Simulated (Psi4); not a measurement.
**C2H2F4 (norflurane) at DSD-PBEP86/cc-pVDZ (density fitting for correlation)**

Aim: the vertical singlet–triplet gap of C2H2F4 (norflurane) at DSD-PBEP86/cc-pVDZ (density fitting for correlation), from 2 runs. 

The results are computed with Psi4 1.11.

11 further runs of the same task are left out: 8 that didn't finish, 3 set aside as unsound or not needed.

## 1. The system as given

C2H2F4: 8 atoms, total charge 0, spin state singlet. SMILES: `FCC(F)(F)F`. The coordinates come from a PBE0-D4/def2-TZVP relaxation.

Bond lengths: F1–C2 1.364 Å, C2–C3 1.514 Å, C3–F4 1.332 Å, C3–F5 1.339 Å, C3–F6 1.332 Å, C2–H7 1.092 Å, C2–H8 1.092 Å. Some angles: F1–C2–C3 109.8°, C2–C3–F4 111.9°, C2–C3–F5 108.9°, C2–C3–F6 111.9°, F4–C3–F5 108.1°, F4–C3–F6 107.9°, F5–C3–F6 108.1°, F1–C2–H7 109.7°, F1–C2–H8 109.7°, C3–C2–H7 108.6°.

## 2. A single-point energy at DSD-PBEP86/cc-pVDZ (density fitting for correlation)

job.py reads:

```python
import psi4

psi4.set_memory(1600000000)
psi4.set_num_threads(1)
psi4.set_output_file('c2h2f4.out', False)

mol = psi4.geometry("""
F     -0.224600    -1.506500     0.915200
C     -0.211200    -0.737800    -0.211700
C      0.211200     0.674300     0.135500
F      1.434400     0.711300     0.662400
F      0.217100     1.411800    -0.982100
F     -0.624600     1.243600     1.002900
H      0.502000    -1.148600    -0.930100
H     -1.212300    -0.705100    -0.647900
units angstrom
symmetry c1
""")

options = {'puream': True, 'e_convergence': 1e-09, 'd_convergence': 1e-08, 'scf_type': 'pk', 'dft_radial_points': 99, 'dft_spherical_points': 590, 'num_frozen_docc': 6}
psi4.set_options(options)

e_tot = psi4.energy("dsd-pbep86/cc-pVDZ")
print(f'total energy {e_tot:.8f} hartree = {e_tot * 27.211386:.5f} eV')
```

On the command line:

```bash
python job.py
```

c2h2f4.out, cut to the lines that bear on the results:

```text
[...]
  Running in c1 symmetry.
[...]
  Nuclear repulsion =  273.039960987056929
[...]
  Multiplicity = 1
[...]
  Nalpha       = 25
  Nbeta        = 25
[...]
    Number of basis functions: 94
[...]
   @RKS iter   1:  -475.39813151724417   -4.54691e-01   5.27554e-03 DIIS/ADIIS
[...]
   @RKS iter  11:  -475.49159991700282   -6.08225e-12   5.51857e-09 DIIS
[...]
    Orbital Energies [Eh]
    ---------------------
    Doubly Occupied:
       1A    -25.790474     2A    -25.786481     3A    -25.786453
       4A    -25.754163     5A    -11.134871     6A    -10.980681
       7A     -1.608011     8A     -1.513226     9A     -1.510312
      10A     -1.495513    11A     -0.981932    12A     -0.853722
      13A     -0.761903    14A     -0.761508    15A     -0.738071
      16A     -0.666102    17A     -0.658357    18A     -0.630480
      19A     -0.629330    20A     -0.599794    21A     -0.589255
      22A     -0.589103    23A     -0.572702    24A     -0.502089
      25A     -0.488836
[...]
  @RKS Final Energy:  -475.49159991700282
   => Energetics <=
    Nuclear Repulsion Energy =            273.0399609870569293
    One-Electron Energy =               -1203.4310899606723524
    Two-Electron Energy =                 470.1189482764787044
    DFT Exchange-Correlation Energy =     -15.2194192198661149
    Empirical Dispersion Energy =           0.0000000000000000
    VV10 Nonlocal Energy =                  0.0000000000000000
    Total Energy =                       -475.4915999170028158
[...]
 Multipole Moments:
 ------------------------------------------------------------------------------------
     Multipole            Electronic (a.u.)      Nuclear  (a.u.)        Total (a.u.)
 ------------------------------------------------------------------------------------
 L = 1.  Multiply by 2.5417464519 to convert [e a0] to [Debye]
 Dipole X            :          0.9388781           -1.1523862           -0.2135081
 Dipole Y            :          2.5231322           -2.8838426           -0.3607104
 Dipole Z            :          1.7390922           -2.4686435           -0.7295513
 Magnitude           :                                                    0.8413933
[...]
```

Standard output:

```text
total energy -476.01387059 hartree = -12952.99717 eV
```

It took 13 s on 1 thread of Intel Xeon 6975P-C (Granite Rapids), shared host; peak memory 0.88 GiB.

## 3. The triplet at the same level

job.in reads:

```
memory 1.6 GB

molecule {
  0 3
  F
  C 1 1.364178
  C 2 1.514264 1 109.80418
  F 3 1.33237 2 111.87985 1 60.62484
  F 3 1.339019 4 108.10307 2 -119.86914
  F 3 1.332309 4 107.85441 5 -116.66945
  H 2 1.092479 1 109.73899 3 119.32752
  H 2 1.092493 7 110.29873 1 -121.01402
  symmetry c1
  no_reorient
  no_com
}

set {
  reference            uks
  puream               true
  e_convergence        1e-09
  d_convergence        1e-08
  scf_type             pk
  dft_radial_points    99
  dft_spherical_points 590
  num_frozen_docc      6
  maxiter              100
}

energy_value = energy("dsd-pbep86/cc-pVDZ")
```

On the command line:

```bash
psi4 -i job.in -o job.out -n 1
```

job.out, cut to the lines that bear on the results:

```text
[...]
  Running in c1 symmetry.
[...]
  Nuclear repulsion =  273.039974857593165
[...]
  Multiplicity = 3
[...]
  Nalpha       = 26
  Nbeta        = 24
[...]
    Number of basis functions: 94
[...]
   @UKS iter   1:  -474.98823685242223   -4.47961e-02   5.26950e-03 ADIIS/DIIS
[...]
   @UKS iter  31:  -475.10646752669629    2.20552e-10   9.56479e-09 DIIS
[...]
   @S^2 Observed:                2.010600186E+00
[...]
    Orbital Energies [Eh]
    ---------------------
    Alpha Occupied:
       1A    -25.919528     2A    -25.778472     3A    -25.778433
       4A    -25.770028     5A    -11.144954     6A    -10.931677
       7A     -1.671410     8A     -1.599065     9A     -1.505026
      10A     -1.501528    11A     -1.008127    12A     -0.875908
      13A     -0.830614    14A     -0.794928    15A     -0.768673
      16A     -0.746138    17A     -0.742553    18A     -0.674158
      19A     -0.628739    20A     -0.628474    21A     -0.585540
      22A     -0.579427    23A     -0.562900    24A     -0.524194
      25A     -0.516886    26A     -0.107322
    Alpha Virtual:
[...]
  @UKS Final Energy:  -475.10646752669629
   => Energetics <=
    Nuclear Repulsion Energy =            273.0399748575931653
    One-Electron Energy =               -1202.5937418865994459
    Two-Electron Energy =                 469.6502269152168196
    DFT Exchange-Correlation Energy =     -15.2029274129068330
    Empirical Dispersion Energy =           0.0000000000000000
    VV10 Nonlocal Energy =                  0.0000000000000000
    Total Energy =                       -475.1064675266962922
[...]
 Multipole Moments:
 ------------------------------------------------------------------------------------
     Multipole            Electronic (a.u.)      Nuclear  (a.u.)        Total (a.u.)
 ------------------------------------------------------------------------------------
 L = 1.  Multiply by 2.5417464519 to convert [e a0] to [Debye]
 Dipole X            :          0.0004906           -0.0001862            0.0003044
 Dipole Y            :         -3.1898199            3.9466939            0.7568740
 Dipole Z            :         -0.7613730            0.4029255           -0.3584475
 Magnitude           :                                                    0.8374622
[...]
```

It took 38 s on 1 thread of Intel Xeon 6975P-C (Granite Rapids), shared host; peak memory 0.9 GiB.

## 4. Summary of results

At DSD-PBEP86/cc-pVDZ (density fitting for correlation), 6 core orbitals frozen:

| quantity | value |
| --- | --- |
| singlet: total energy | -476.01387 Eh |
| singlet: HOMO energy (SCF part's orbitals) | -13.30 eV |
| singlet: LUMO energy (SCF part's orbitals) | 3.87 eV |
| singlet: HOMO–LUMO gap (SCF part's orbitals) | 17.17 eV |
| triplet: total energy | -475.63147 Eh |
| triplet: HOMO energy (SCF part's orbitals) (highest over α and β) | -2.92 eV |
| triplet: ⟨S²⟩ | 2.011 |
| vertical energy of the triplet above the singlet | 10.406 eV |

At this shape the triplet lies 10.41 eV (240 kcal/mol) above the singlet.
